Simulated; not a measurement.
Atom: I, charge 0, multiplicity 2.

Basis-set convergence of Hartree-Fock and CCSD(T) correlation energies (hartree) with the program. Cores are frozen in the correlated levels unless marked. Open shells are spin-unrestricted. Spin-orbit coupling is left out. Frozen are the shells of the preceding noble gas and the d and f shells that filled before the atom's block. Past Kr the def2 sets carry scalar-relativistic core potentials.

| basis | functions | E(HF) | E(corr, CCSD(T)) |
|---|---|---|---|
| def2-SVP | 26 | -296.64961 | -0.09125 |
| def2-TZVPP | 50 | -296.65857 | -0.13574 |
| def2-QZVPP | 82 | -296.65973 | -0.15401 |

Extrapolating the two largest sets (X = 3 and 4) as X^-3: E(corr) = (64·(-0.15401) - 27·(-0.13574))/37 = -0.1673 Eh, an estimate of the basis-set limit. The largest set recovers 92.0 % of it, the smallest 54.5 %.
